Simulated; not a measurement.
Final energies of BN (B#N) in kcal/mol relative to the state "triplet", each level at its own relaxed geometry (unnamed code in def2-TZVP; correlated levels with the program's default frozen cores; the program runs unrestricted). Multiplicity 1 is not shown (unconverged, doubtful, dissociated or too high). A few starts can't show that the lowest structure is among them.

The multiplicity alone is fixed; the levels may sit in different spatial states of the open shells. CCSD(T) was run as well and is left out as doubtful (T1 = 0.045).

MP2 started from a stationary point reached with r2SCANh/def2-TZVP, and so inherits that basin.

The structure taken as zero, at frozen-core MP2/def2-TZVP:

```xyz
2

B      0.6574     0.0014     0.0032
N     -0.6574    -0.0014    -0.0032
```
Charge 0, spin multiplicity 3.

```csv
state,ends at MP2 as,r2SCANh,CAM-B3LYP,MP2
triplet,bonds of the start (C∞v),0.0,0.0,0.0
quintet,bonds of the start (C∞v),81.4,86.8,85.3
```
